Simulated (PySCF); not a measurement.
# N2H (dinitrogen monohydride): levels of theory compared

We compute a comparison of 6 runs (U-revPBE/def2-TZVPPD, UB3LYP/def2-TZVPPD, UCAM-B3LYP/def2-TZVPPD, UM06-L/def2-TZVPPD, UPBE/def2-TZVPPD, UTPSS/def2-TZVPPD) of N2H (dinitrogen monohydride). Input form: a Python script.

Program for the calculation: PySCF 2.14.0.

2 further runs of the same task are left out: 1 that didn't finish, 1 set aside as unsound or not needed.

## Step 1: The system as given

N2H has 3 atoms, charge 0, and is taken as a doublet. As SMILES, `[N]=N`. The N1–N2 distance was set to 2.562 Å, away from the relaxed value. At this shape a bond of the SMILES string is far longer than usual.

Bond lengths: N2–H3 1.057 Å.

## Step 2: A single-point energy at U-revPBE/def2-TZVPPD (run 1)

run.py

```python
from pyscf import gto, dft

mol = gto.Mole()
mol.atom = [
    ('N', (1.885596, -1.073547, 0.921735)),
    ('N', (-0.268660, -0.217710, -0.170100)),
    ('H', (-0.441870, 0.824430, -0.156080)),
]
mol.verbose = 4
mol.spin = 1
mol.basis = 'def2-tzvppd'
mol.charge = 0
mol.max_memory = 1860
mol.build()

mf = dft.UKS(mol, xc='revpbe')
mf.conv_tol = 1e-10
mf.grids.level = 5
mf.kernel()
if not mf.converged:
    mf = mf.newton().run(mf.mo_coeff, mf.mo_occ)

e_tot = mf.e_tot
print('E(%s) = %.9f' % ('REVPBE', e_tot))
```

Run with:

```
OMP_NUM_THREADS=1 python run.py
```

The program printed:

```text
PySCF version 2.14.0

[... 54 lines left out ...]
WARN: HOMO -0.197423566037284 >= LUMO -0.197423566037285
[... 37 lines left out ...]
WARN: HOMO -0.129060521119431 >= LUMO -0.142646742613131
[... 58 lines left out ...]
converged SCF energy = -109.822713068927  <S^2> = 2.5653907  2S+1 = 3.3558252
E(REVPBE) = -109.822713069
```

It took 21 s on 1 thread of Arm Neoverse V2, shared host; peak memory 0.44 GiB.

## Step 3: A single-point energy at UB3LYP/def2-TZVPPD (run 2)

input.py

```python
from pyscf import gto, dft

system = gto.M(
    atom=[
    ('N', (1.885596, -1.073547, 0.921735)),
    ('N', (-0.268660, -0.217710, -0.170100)),
    ('H', (-0.441870, 0.824430, -0.156080)),
],
    charge=0,
    basis='def2-tzvppd',
    max_memory=1860,
    verbose=3,
    spin=1,
)

ks = dft.UKS(system)
ks.xc = 'b3lyp'
ks.conv_tol = 1e-10
ks.grids.level = 5
ks.kernel()
if not ks.converged:
    ks = ks.newton().run(ks.mo_coeff, ks.mo_occ)

e_final = ks.e_tot
print(f'total energy: {e_final:.8f} hartree')
```

Run with:

```
OMP_NUM_THREADS=1 python input.py
```

The program printed:

```text
WARN: HOMO -0.204941031034062 >= LUMO -0.204941031034064

converged SCF energy = -109.854187113523  <S^2> = 2.6334707  2S+1 = 3.3961571
total energy: -109.85418711 hartree
```

Run time: 21 s. Hardware: 1 thread of Arm Neoverse V2, shared host; peak memory 0.44 GiB.

Runs 3 to 4 aren't shown in full; the table further down has their settings and results.

## Step 4: A single-point energy at UPBE/def2-TZVPPD (run 5)

run.py

```python
from pyscf import gto, dft

mol = gto.Mole()
mol.atom = '''
N    1.885596  -1.073547   0.921735
N   -0.268660  -0.217710  -0.170100
H   -0.441870   0.824430  -0.156080
'''
mol.charge = 0
mol.spin = 1
mol.basis = 'def2-tzvppd'
mol.verbose = 4
mol.max_memory = 1860
mol.build()

mf = dft.UKS(mol, xc='pbe')
mf.grids.level = 5
mf.conv_tol = 1e-10
mf.kernel()
if not mf.converged:
    mf = mf.newton().run(mf.mo_coeff, mf.mo_occ)

etot = mf.e_tot
print(f'total energy: {etot:.8f} hartree')
```

Run with:

```
OMP_NUM_THREADS=1 python run.py
```

The program printed:

```text
PySCF version 2.14.0

[... 55 lines left out ...]
WARN: HOMO -0.199360787670945 >= LUMO -0.199360787670944
[... 98 lines left out ...]
converged SCF energy = -109.71254962695  <S^2> = 2.5525014  2S+1 = 3.3481346
total energy: -109.71254963 hartree
```

Wall time 22 s (1 thread of Arm Neoverse V2, shared host); peak memory 0.44 GiB.

## Step 5: The energy at UTPSS/def2-TZVPPD (run 6)

run.py

```python
from pyscf import gto, dft

mol = gto.Mole()
mol.atom = 'N 1.885596 -1.073547 0.921735; N -0.268660 -0.217710 -0.170100; H -0.441870 0.824430 -0.156080'
mol.spin = 1
mol.max_memory = 1860
mol.verbose = 3
mol.charge = 0
mol.basis = 'def2-tzvppd'
mol.build()

mf = dft.UKS(mol)
mf.xc = 'tpss'
mf.grids.level = 5
mf.conv_tol = 1e-10
mf.kernel()
if not mf.converged:
    mf = mf.newton().run(mf.mo_coeff, mf.mo_occ)

e_final = mf.e_tot
print('Final energy', e_final)
```

Run with:

```
OMP_NUM_THREADS=1 python run.py
```

The program printed:

```text
WARN: HOMO -0.201148554481365 >= LUMO -0.201148554481364

converged SCF energy = -109.874307038034  <S^2> = 2.6052671  2S+1 = 3.3795071
Final energy -109.87430703803405
```

Run time: 57 s. Hardware: 1 thread of Arm Neoverse V2, shared host; peak memory 0.5 GiB.

## Step 6: The series

```tsv
run	level	energy (Eh)	dipole moment (D)	HOMO energy (eV)	LUMO energy (eV)	wall time
1	U-revPBE/def2-TZVPPD	-109.822713	1.39	-7.65	-4.20	21 s
2	UB3LYP/def2-TZVPPD	-109.854187	1.47	-9.04	-3.30	21 s
3	UCAM-B3LYP/def2-TZVPPD	-109.806135	1.52	-10.82	-1.64	26 s
4	UM06-L/def2-TZVPPD	-109.840212	1.44	-7.93	-3.60	58 s
5	UPBE/def2-TZVPPD	-109.712550	1.41	-7.69	-4.37	22 s
6	UTPSS/def2-TZVPPD	-109.874307	1.46	-7.83	-3.72	57 s
```

## Step 7: What came out

| quantity | value |
| --- | --- |
| run 6: total energy | -109.87431 Eh |
| run 6: dipole moment | 1.46 D |
| run 6: HOMO energy (highest over α and β) | -7.83 eV |
| run 6: LUMO energy (lowest over α and β) | -3.72 eV |
| run 6: ⟨S²⟩ | 2.605 |

**Reading.** The dipole moment (its size) runs from 1.39 D (U-revPBE/def2-TZVPPD) to 1.52 D (UCAM-B3LYP/def2-TZVPPD). Totals of different functionals can't be ranked against each other. Spin contamination of the reference: run 3 ⟨S²⟩ = 2.67, run 4 ⟨S²⟩ = 2.64, run 2 ⟨S²⟩ = 2.63, run 6 ⟨S²⟩ = 2.61, run 1 ⟨S²⟩ = 2.57, run 5 ⟨S²⟩ = 2.55. Where it is this large, the reference is a mixture of spin states, and values that rest on it are in doubt. All runs together took 3.4 min, the longest 58 s.
